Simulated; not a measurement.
Problem. Name a neutral molecule of C, Cl and H with LUMO energy (B3LYP/def2-TZVPP) between 0.60 and 0.90 eV and LUMO energy (ωB97M-V/def2-TZVPP) between 2.45 and 2.75 eV (PBE0-D4/def2-TZVP geometry).

Solution. `CC(C)Cl` (0.61 eV, 2.55 eV); `CCCCl` (0.64 eV, 2.59 eV); `CCCCCl` (0.66 eV, 2.60 eV); `CCC(C)Cl` (0.69 eV, 2.60 eV). Other molecules can fit too; these were computed, each in one conformer that needn't be the lowest.

B3LYP here is the variant with VWN-RPA as its local correlation; programs differ in this.

Wall times of runs on species here: PBE0-D4/def2-TZVP vibrational analysis (4 runs), 2 to 3.4 min each. They ran on 2 to 4 threads of various Arm Neoverse and Intel Xeon processors. Shared hosts; development build.
